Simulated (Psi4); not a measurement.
# C3H3N (Z-propargylimine): B2PLYP/def2-SVPD (density fitting for correlation)

What is the vertical ionisation energy of C3H3N (Z-propargylimine) at B2PLYP/def2-SVPD (density fitting for correlation)? 

Program for the calculation: Psi4 1.11.

## 1. Starting point

C3H3N: 7 atoms, total charge 0, spin state singlet. As SMILES, `[H]/N=C\C#C`. The shape is that of a PBE0-D4/def2-TZVP optimisation.

Bond lengths: N2–C3 1.269 Å, C3–C4 1.430 Å, C4–C5 1.202 Å, H1–N2 1.021 Å, C3–H6 1.092 Å, C5–H7 1.065 Å. Angles: N2–C3–C4 126.0°, C3–C4–C5 179.5°, N2–C3–H6 118.1°, C4–C3–H6 115.9°, H1–N2–C3 110.5°, C4–C5–H7 179.6°.

## 2. A single-point energy at B2PLYP/def2-SVPD (density fitting for correlation)

c3h3n.xyz

```xyz
7
C3H3N
H      0.042980    -1.921630     0.276790
N      0.571870    -1.414880     0.988450
C      0.520410    -0.165300     0.774280
C     -0.170650     0.476280    -0.301020
C     -0.748370     1.024920    -1.201350
H      1.046470     0.497080     1.464630
H     -1.262700     1.503530    -2.001770
```

run.py

```python
import psi4

psi4.set_memory(2200000000)
psi4.set_num_threads(1)
psi4.set_output_file('run.log', False)

with open('c3h3n.xyz') as f:
    atoms = ''.join(f.readlines()[2:])
molecule = psi4.geometry('0 1\n' + atoms + 'symmetry c1')

psi4.set_options({
    'basis': 'def2-SVPD',
    'puream': True,
    'e_convergence': 1e-09,
    'd_convergence': 1e-08,
    'scf_type': 'pk',
    'dft_radial_points': 99,
    'dft_spherical_points': 590,
    'num_frozen_docc': 4,
})

e = psi4.energy('b2plyp')
print('E =', round(e, 9))
```

Launch:

```console
$ python run.py
```

run.log:

```text
[...]
  Running in c1 symmetry.
[...]
  Nuclear repulsion =   90.646063276904499
[...]
  Multiplicity = 1
[...]
  Nalpha       = 14
  Nbeta        = 14
[...]
    Number of basis functions: 104
[...]
   @RKS iter   1:  -170.16022349148918   -6.55452e-01   4.84190e-03 ADIIS/DIIS
[...]
   @RKS iter  12:  -170.29553121678023   -3.91367e-11   8.80894e-09 DIIS
[...]
    Orbital Energies [Eh]
    ---------------------
    Doubly Occupied:
       1A    -14.858281     2A    -10.706521     3A    -10.657683
       4A    -10.653141     5A     -1.048315     6A     -0.888402
       7A     -0.757262     8A     -0.648098     9A     -0.605374
      10A     -0.533885    11A     -0.438572    12A     -0.368695
      13A     -0.351495    14A     -0.338774
[...]
  @RKS Final Energy:  -170.29553121678023
   => Energetics <=
    Nuclear Repulsion Energy =             90.6460632769044992
    One-Electron Energy =                -407.8487136527006101
    Two-Electron Energy =                 158.4698795218168925
    DFT Exchange-Correlation Energy =     -11.5627603628010185
    Empirical Dispersion Energy =           0.0000000000000000
    VV10 Nonlocal Energy =                  0.0000000000000000
    Total Energy =                       -170.2955312167802333
[...]
 Multipole Moments:
 ------------------------------------------------------------------------------------
     Multipole            Electronic (a.u.)      Nuclear  (a.u.)        Total (a.u.)
 ------------------------------------------------------------------------------------
 L = 1.  Multiply by 2.5417464519 to convert [e a0] to [Debye]
 Dipole X            :         -0.0662292           -0.3256763           -0.3919055
 Dipole Y            :          0.2819574            0.2743082            0.5562656
 Dipole Z            :         -0.1277801           -0.5034779           -0.6312580
 Magnitude           :                                                    0.9281745
[...]
```

On the terminal:

```text
E = -170.486167619
```

Run time: 24 s. Hardware: 1 thread of Intel Xeon Platinum 8259CL at 2.50GHz (Skylake/Cascade Lake), shared host; peak memory 0.98 GiB.

## 3. The doublet cation at the same level

job.inp

```
memory 2200 mb

molecule mol {
  1 2
  H      0.042980    -1.921630     0.276790
  N      0.571870    -1.414880     0.988450
  C      0.520410    -0.165300     0.774280
  C     -0.170650     0.476280    -0.301020
  C     -0.748370     1.024920    -1.201350
  H      1.046470     0.497080     1.464630
  H     -1.262700     1.503530    -2.001770
  units angstrom
  symmetry c1
  no_reorient
  no_com
}

set {
  basis def2-SVPD
  reference uks
  puream true
  e_convergence 1e-09
  d_convergence 1e-08
  scf_type pk
  dft_radial_points 99
  dft_spherical_points 590
  num_frozen_docc 4
  maxiter 100
}

energy("b2plyp")
print_variables()
```

Launch:

```console
$ psi4 -i job.inp -o job.out -n 1
```

job.out:

```text
[...]
  Running in c1 symmetry.
[...]
  Nuclear repulsion =   90.646063276904499
[...]
  Multiplicity = 2
[...]
  Nalpha       = 14
  Nbeta        = 13
[...]
    Number of basis functions: 104
[...]
   @UKS iter   1:  -169.83341576376060   -3.28643e-01   3.43824e-03 DIIS/ADIIS
[...]
   @UKS iter  21:  -169.92341450323750   -2.27374e-12   3.34062e-09 DIIS
[...]
   @S^2 Observed:                7.870816933E-01
[...]
    Orbital Energies [Eh]
    ---------------------
    Alpha Occupied:
       1A    -15.232476     2A    -10.999529     3A    -10.893825
       4A    -10.879553     5A     -1.382817     6A     -1.124384
       7A     -1.026133     8A     -0.939652     9A     -0.852425
      10A     -0.825477    11A     -0.742378    12A     -0.735928
      13A     -0.582822    14A     -0.580423
    Alpha Virtual:
      15A     -0.268264    16A     -0.151108    17A     -0.114491
      18A     -0.093170    19A     -0.069079    20A     -0.063763
      21A     -0.043334    22A     -0.023776    23A      0.013578
      24A      0.021081    25A      0.025371    26A      0.032634
[...]
  @UKS Final Energy:  -169.92341450323750
   => Energetics <=
    Nuclear Repulsion Energy =             90.6460632769044992
    One-Electron Energy =                -400.3061682796577543
    Two-Electron Energy =                 151.1388697871182956
    DFT Exchange-Correlation Energy =     -11.4021792876025323
    Empirical Dispersion Energy =           0.0000000000000000
    VV10 Nonlocal Energy =                  0.0000000000000000
    Total Energy =                       -169.9234145032374954
  UHF NO Occupations:
  HONO-2 :   12  A 1.9987847
  HONO-1 :   13  A 1.9844974
[...]
 Multipole Moments:
 ------------------------------------------------------------------------------------
     Multipole            Electronic (a.u.)      Nuclear  (a.u.)        Total (a.u.)
 ------------------------------------------------------------------------------------
 L = 1.  Multiply by 2.5417464519 to convert [e a0] to [Debye]
 Dipole X            :         -2.5648489            2.7177663            0.1529174
 Dipole Y            :          2.9116970           -3.4199885           -0.5082915
 Dipole Z            :         -4.0491272            4.3279642            0.2788370
 Magnitude           :                                                    0.5995782
[...]
```

Wall time 60 s (1 thread of Intel Xeon Platinum 8259CL at 2.50GHz (Skylake/Cascade Lake), shared host); peak memory 0.99 GiB.

## 4. Summary of results

At B2PLYP/def2-SVPD (density fitting for correlation), 4 core orbitals frozen:

| quantity | value |
| --- | --- |
| singlet C3H3N: total energy | -170.48617 Eh |
| singlet C3H3N: HOMO energy (SCF part's orbitals) | -9.22 eV |
| singlet C3H3N: LUMO energy (SCF part's orbitals) | -0.16 eV |
| singlet C3H3N: HOMO–LUMO gap (SCF part's orbitals) | 9.06 eV |
| doublet cation: total energy | -170.09957 Eh |
| doublet cation: HOMO energy (SCF part's orbitals) (highest over α and β) | -15.63 eV |
| doublet cation: LUMO energy (SCF part's orbitals) (lowest over α and β) | -10.58 eV |
| doublet cation: ⟨S²⟩ | 0.787 |
| vertical ionisation energy (to the doublet cation) | 10.520 eV |

What this shows: Removing an electron at fixed nuclei costs 10.52 eV (243 kcal/mol). −ε(HOMO) before ionisation, 9.22 eV, is 1.30 eV below this ionisation energy.
